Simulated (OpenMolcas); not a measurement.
# singlet [BNH3]+: a chain of runs

We compute a single-point energy (HF/STO-3G), then a single-point energy (FCI/STO-3G) of singlet [BNH3]+. 

Program for the calculation: OpenMolcas 26.06.

### 1 The structure to begin with

[BNH3]+: 5 atoms, total charge +1, spin state singlet. As SMILES of the parent species, `B[NH]`. Geometry: relaxed at PBE0-D4/def2-TZVP. This is one conformer, not always the lowest. That shape belongs to the parent species and isn't relaxed for this state.

Bond lengths: B1–N2 1.329 Å, B1–H3 1.210 Å, B1–H4 1.204 Å, N2–H5 0.999 Å. Angles: B1–N2–H5 163.9°, N2–B1–H3 118.8°, N2–B1–H4 121.2°, H3–B1–H4 119.9°.

### 2 The energy at HF/STO-3G (run 1)

Input file step1.inp:

```
&gateway
  baslib = $CurrDir
  coord
  5
  angstrom
  B       -0.310800      -0.370100      -0.091600
  N        0.531200       0.655200      -0.019800
  H       -0.414800      -1.107400       0.862500
  H       -0.964100      -0.573100      -1.081900
  H        1.208400       1.321700       0.289300
  basis = STO-3G
  group = NoSym

&seward

&scf
  charge = 1
  prorbitals = 1 1
```

The basis set STO-3G is read from a file made from the Basis Set Exchange's data (not shown).

Launch:

```bash
export MOLCAS_MEM=1860
pymolcas step1.inp > step1.log
```

The log of the run, shortened:

```text
--- Start Module: gateway ---
[...]
--- Stop Module: gateway /rc=_RC_ALL_IS_WELL_ ---
--- Start Module: seward ---
[...]
      Basis functions           13
--- Stop Module: seward /rc=_RC_ALL_IS_WELL_ ---
--- Start Module: scf ---
[...]
       Convergence after  14 Iterations
[...]
::    Total SCF energy                                -79.4728282953
[...]
      Total spin, S                                     0.0000000000
[...]
      Total electronic charge=   14.000000
      Total            charge=    1.000000
[...]
      Dipole Moment (debye):
      Origin of the operator (angstrom)=    0.1371    0.1690   -0.0433
                   X=  8.5841E-01               Y=  7.9539E-01               Z=  4.7215E-01           Total=  1.2619E+00
      Center of Charge (angstrom)
[...]
--- Stop Module: scf /rc=_RC_ALL_IS_WELL_ ---
[...]
```

Run time: 1.7 s. Hardware: 1 thread of Intel Xeon Platinum 8375C at 2.90GHz (Ice Lake), shared host; peak memory 0.37 GiB.

### 3 The energy at FCI/STO-3G (run 2)

Input file step2.inp:

```
&GATEWAY
 BasLib = $CurrDir
 Coord
 5
 angstrom
 B       -0.310800      -0.370100      -0.091600
 N        0.531200       0.655200      -0.019800
 H       -0.414800      -1.107400       0.862500
 H       -0.964100      -0.573100      -1.081900
 H        1.208400       1.321700       0.289300
 Basis = STO-3G
 Group = NoSym

&SEWARD

&RASSCF
 FileOrb = $CurrDir/step1.ScfOrb
 Spin = 1
 Nactel = 10 0 0
 Inactive = 2
 Ras2 = 11
 CIRoot = 3 3 1
 OrbListing = Nothing
 CIOnly
```

The basis set STO-3G is read from a file made from the Basis Set Exchange's data (not shown).

Launch:

```bash
export MOLCAS_MEM=1860
pymolcas step2.inp > step2.log
```

The log of the run, shortened:

```text
--- Start Module: gateway ---
[...]
--- Stop Module: gateway /rc=_RC_ALL_IS_WELL_ ---
--- Start Module: seward ---
[...]
      Basis functions           13
--- Stop Module: seward /rc=_RC_ALL_IS_WELL_ ---
--- Start Module: rasscf ---
[...]
      Number of active orbitals                 11
[...]
      Spin quantum number                      0.0
[...]
      Active orbitals                           11
[...]
      Number of CSFs                         60984
[...]
      Number of root(s) required                 3
[...]
      printout of CI-coefficients larger than  0.05 for root  1
      energy=     -79.614873
      conf/sym  11111111111     Coeff  Weight
             1  22222000000   0.88851 0.78945
             2  2222ud00000   0.22273 0.04961
             9  222u20d0000  -0.14956 0.02237
            32  22220200000  -0.15025 0.02258
            54  222udud0000  -0.14653 0.02147
            80  22u2du00d00   0.07111 0.00506
[...]
      Natural orbitals and occupation numbers for root  1
      sym 1:   1.984510   1.979226   1.959327   1.930930   1.863114   0.150434   0.061759   0.019178   0.023047   0.013063
               0.015412
      Natural orbitals and occupation numbers for root  2
      sym 1:   1.989086   1.980697   1.967755   0.990107   1.963776   1.013505   0.018246   0.016621   0.025059   0.021656
               0.013494
      Natural orbitals and occupation numbers for root  3
      sym 1:   1.987854   1.980285   1.963624   1.116855   1.636455   1.094193   0.146959   0.020694   0.025266   0.015965
               0.011850
[...]
::    RASSCF root number  1 Total energy:    -79.61487337
::    RASSCF root number  2 Total energy:    -79.52890700
::    RASSCF root number  3 Total energy:    -79.42802141
[...]
      Total electronic charge=   14.000000
      Total            charge=    1.000000
[...]
      Dipole Moment (debye):
      Origin of the operator (angstrom)=    0.1371    0.1690   -0.0433
                   X=  9.3561E-01               Y=  1.2602E+00               Z= -1.0806E-01           Total=  1.5733E+00
      Center of Charge (angstrom)
[...]
--- Stop Module: rasscf /rc=_RC_ALL_IS_WELL_ ---
[...]
```

Wall time 12 s (1 thread of Intel Xeon Platinum 8375C at 2.90GHz (Ice Lake), shared host); peak memory 0.37 GiB.

The roots found:

```
excited state  energy (eV)
            1        2.339
            2        5.085
```

### 4 What came out

```
                                                            quantity         value
                                      run 1, HF/STO-3G: total energy  -79.47283 Eh
                                       run 1, HF/STO-3G: HOMO energy     -21.45 eV
                                       run 1, HF/STO-3G: LUMO energy      -7.26 eV
                                     run 1, HF/STO-3G: HOMO–LUMO gap      14.19 eV
                                     run 2, FCI/STO-3G: total energy  -79.61487 Eh
run 2, FCI/STO-3G: lowest excitation energy within this active space       2.34 eV
```

What this shows: Mulliken charges (run 1, HF/STO-3G) run from -0.03 on N2 to +0.40 on H5; they depend strongly on the basis. Excitation energies in a minimal basis are rough. 
